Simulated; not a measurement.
C₅H₇N, SMILES C=CC1N=C1C, a geometry optimisation

Computed with an electronic-structure code through its Python package.

Notebook, run cell by cell (the value of a cell's last expression is shown):

In [1]:
```python
import warnings

import dft as az
import numpy as np
```

In [2]:
```python
warnings.simplefilter("ignore", az.DeckWarning)
```

In [3]:
```python
geometry_ang = [
    ("C", (1.9692, 0.516, 0.0785)),
    ("C", (1.4047, -0.7009, 0.0411)),
    ("C", (0.0567, -1.0049, -0.5752)),
    ("N", (-0.2491, -0.218, -1.6331)),
    ("C", (-0.8994, -0.0637, -0.3981)),
    ("C", (-1.9, 0.6268, 0.4618)),
    ("H", (1.474, 1.3858, -0.3412)),
    ("H", (2.9438, 0.6454, 0.5379)),
    ("H", (1.9508, -1.533, 0.4745)),
    ("H", (-0.3068, -2.0487, -0.6725)),
    ("H", (-1.386, 1.0815, 1.3336)),
    ("H", (-2.6519, -0.1074, 0.8171)),
    ("H", (-2.4061, 1.421, -0.1244)),
]
system = az.Crystal.molecule()
for symbol, xyz in geometry_ang:
    system = system.atom(symbol, xyz)
```

In [4]:
```python
calc = system.calculation()
calc = calc.basis(gaussian="cc-pVDZ")
calc = calc.functional("r2SCAN")
symbols = [site.symbol for site in system.cartesian_sites]
start = np.array([site.position_ang for site in system.cartesian_sites], dtype=float)
def progress(event):
    if event["event"] == "relax_step":
        row = event["data"]
        print(f"step {row['step']:3d}  E = {row['lagrangian_ev']:.6f} eV  max force {row['allowed_force_max_ev_ang']:.4f} eV/A")
```

In [5]:
```python
report = calc.relax(force_tolerance=0.01).session().plan().execute(on_event=progress).report
end = np.array(report["positions_ang"])
```
```text
step   1  E = -6781.538750 eV  max force 5.9501 eV/A
step   2  E = -6782.695931 eV  max force 2.9581 eV/A
step   3  E = -6782.895680 eV  max force 3.1661 eV/A
step   4  E = -6782.164631 eV  max force 5.4297 eV/A
step   5  E = -6783.026616 eV  max force 0.4773 eV/A
step   6  E = -6783.014278 eV  max force 0.4779 eV/A
step   7  E = -6783.038629 eV  max force 0.1344 eV/A
step   8  E = -6783.039902 eV  max force 0.0413 eV/A
step   9  E = -6783.039416 eV  max force 0.1360 eV/A
step  10  E = -6783.040494 eV  max force 0.0173 eV/A
step  11  E = -6783.040611 eV  max force 0.0520 eV/A
step  12  E = -6783.040697 eV  max force 0.0081 eV/A
```

In [6]:
```python
print("reference energy %16.6f eV" % report["reference_energy_ev"])
print("total energy     %16.6f eV" % report["free_energy_ev"])
print("occupied (up, down):", report["n_occupied"], " virtual:", report["n_virtual"], " frozen:", report["n_frozen"])

print("bond        before    after (A)")
for i, j in [(0, 1), (0, 6), (0, 7), (1, 2), (1, 8), (2, 3), (2, 4), (2, 9), (3, 4), (4, 5), (5, 10), (5, 11), (5, 12)]:
    d0, d1 = (np.linalg.norm(xyz[i] - xyz[j]) for xyz in (start, end))
    print(f"{symbols[i]}{i}-{symbols[j]}{j}".ljust(10), f"{d0:8.4f} {d1:8.4f}")
```
```text
reference energy     -6783.040707 eV
total energy         -6783.040707 eV
occupied (up, down): [22, 22]  virtual: [97, 97]  frozen: 0
bond        before    after (A)
C0-C1        1.3420   1.3417
C0-H6        1.0853   1.0945
C0-H7        1.0852   1.0921
C1-C2        1.5131   1.4783
C1-H8        1.0856   1.0973
C2-N3        1.3535   1.5619
C2-C4        1.3533   1.4624
C2-H9        1.1096   1.0973
N3-C4        1.4043   1.2623
C4-C5        1.4891   1.4726
C5-H10       1.1095   1.1014
C5-H11       1.1093   1.1014
C5-H12       1.1093   1.0996
```

In [7]:
```python
charges = report["charge_distribution"]
dipole = np.array(charges["dipole_moment_e_ang"]) * 4.803205
print("dipole (D): {:.3f} {:.3f} {:.3f}, length {:.3f}".format(*dipole, np.linalg.norm(dipole)))
print("atom  Mulliken   Lowdin")
for symbol, m, l in zip(symbols, charges["mulliken_charges_e"], charges["lowdin_charges_e"]):
    print(f"{symbol:4s} {m:9.3f} {l:8.3f}")
with open("c5h7n_opt.xyz", "w") as handle:
    handle.write(f"{len(symbols)}\nrelaxed C5H7N\n")
    handle.writelines(f"{s:2s} {x:11.6f} {y:11.6f} {z:11.6f}\n" for s, (x, y, z) in zip(symbols, end))
```
```text
dipole (D): -1.478 -0.099 2.363, length 2.789
atom  Mulliken   Lowdin
C       -0.034   -0.013
C       -0.058   -0.069
C       -0.013   -0.105
N       -0.180    0.211
C       -0.001   -0.215
C       -0.029    0.031
H        0.036    0.007
H        0.038    0.013
H        0.003    0.024
H        0.020    0.006
H        0.078    0.041
H        0.073    0.038
H        0.067    0.031
```

File `c5h7n_opt.xyz` afterwards:
```text
13
relaxed C5H7N
C     2.060797    0.469308    0.047974
C     1.449915   -0.724869    0.078552
C     0.118955   -1.007351   -0.499404
N    -0.439767    0.003055   -1.551287
C    -0.970195   -0.035887   -0.406532
C    -1.981947    0.626468    0.433903
H     1.595225    1.328560   -0.444835
H     3.050028    0.610731    0.488645
H     1.949840   -1.578385    0.553494
H    -0.122562   -2.060494   -0.690596
H    -1.496089    1.055802    1.324292
H    -2.719589   -0.109430    0.790990
H    -2.494711    1.422391   -0.125196
```

What to keep in mind:
- The settings weren't tested for convergence.
- The end point is the stationary point reached from this start; no frequency run checks that it is a minimum, and the basis set is modest.
- The Löwdin charges here are taken after orthogonalising the functions within each atom; they differ from plain Löwdin charges, and their signs can be unphysical.
- Hardware and time: 49 s on 1 thread of Intel(R) Xeon(R) 6975P-C (Granite Rapids) (shared host), peak memory 0.27 GiB.

(Lines on the test bed's own set-up are left out of the output.)
